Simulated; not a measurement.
# Molecular dynamics, step by step

CH2F4, singlet, PBE0-D4/def2-SVP. Settings (timestep in fs, temperature in K; T counts 15 degrees of freedom):

```yaml
hamiltonian: {xc: pbe0, dispersion: d4}
md: {n_steps: 30, timestep: 0.25, temperature: 1500, ensemble: nve, seed: 454, initial_velocities: maxwell_boltzmann}
```

Start:

H1  (0.364, -0.169, -2.529)
H2  (-0.347, -0.395, -2.505)
F3  (0.445, -1.095, 0.730)
C4  (-0.003, 0.113, 1.006)
F5  (-0.021, 0.286, 2.313)
F6  (0.787, 1.012, 0.455)
F7  (-1.224, 0.249, 0.529)
(Å)

| step | time (fs) | potential energy less the start (meV) | kinetic energy (meV) | T (K) |
| --- | --- | --- | --- | --- |
| 0 | 0.00 | 0.0 | 969.5 | 1500 |
| 2 | 0.50 | 21.5 | 948.1 | 1467 |
| 4 | 1.00 | 51.8 | 918.1 | 1421 |
| 6 | 1.50 | 74.2 | 895.9 | 1386 |
| 8 | 2.00 | 82.3 | 887.6 | 1373 |
| 10 | 2.50 | 86.0 | 883.6 | 1367 |
| 12 | 3.00 | 101.0 | 868.5 | 1344 |
| 14 | 3.50 | 135.0 | 834.6 | 1291 |
| 16 | 4.00 | 183.8 | 786.0 | 1216 |
| 18 | 4.50 | 236.5 | 733.5 | 1135 |
| 20 | 5.00 | 282.0 | 688.0 | 1065 |
| 22 | 5.50 | 313.8 | 656.2 | 1015 |
| 24 | 6.00 | 331.1 | 638.9 | 988 |
| 26 | 6.50 | 339.3 | 630.5 | 976 |
| 28 | 7.00 | 348.2 | 621.5 | 962 |
| 30 | 7.50 | 367.5 | 602.0 | 932 |

Step 6, positions (Å) and forces (eV/Å):

```tsv
atom	x	y	z	Fx	Fy	Fz
H1	0.285	-0.145	-2.557	1.975	0.617	-0.163
H2	-0.392	-0.357	-2.498	-1.975	-0.614	0.187
F3	0.455	-1.109	0.735	-0.170	0.927	0.029
C4	0.012	0.125	0.996	-0.654	-1.094	0.564
F5	-0.045	0.287	2.307	0.440	0.093	-0.192
F6	0.796	1.013	0.451	0.096	0.041	-0.052
F7	-1.222	0.249	0.542	0.288	0.028	-0.372
```

Step 14, positions (Å) and forces (eV/Å):

```csv
atom,x,y,z,Fx,Fy,Fz
H1,0.230,-0.097,-2.598,-0.468,-0.143,0.079
H2,-0.503,-0.321,-2.483,0.468,0.147,-0.056
F3,0.468,-1.126,0.741,-0.277,1.757,0.006
C4,0.030,0.139,0.983,-1.471,-2.234,1.252
F5,-0.077,0.287,2.298,1.030,0.216,-0.172
F6,0.808,1.016,0.446,0.293,0.189,-0.156
F7,-1.218,0.250,0.559,0.424,0.069,-0.953
```

Step 26, positions (Å) and forces (eV/Å):

```csv
atom,x,y,z,Fx,Fy,Fz
H1,0.110,-0.037,-2.651,-1.026,-0.306,0.256
H2,-0.632,-0.257,-2.469,1.027,0.310,-0.233
F3,0.487,-1.144,0.751,-0.385,2.455,-0.030
C4,0.048,0.146,0.973,-2.015,-2.788,1.734
F5,-0.120,0.289,2.285,1.826,0.299,0.138
F6,0.827,1.020,0.437,0.194,-0.009,-0.037
F7,-1.211,0.251,0.579,0.379,0.040,-1.829
```

Last step (30):

```
7
angstrom
H 0.0470 -0.0233 -2.6638
H -0.6511 -0.2286 -2.4686
F 0.4923 -1.1478 0.7542
C 0.0503 0.1436 0.9719
F -0.1325 0.2901 2.2810
F 0.8331 1.0212 0.4344
F -1.2079 0.2518 0.5847
```

The run took about 11 s on 4 CPU threads of an AMD EPYC 9R45 (shared host).
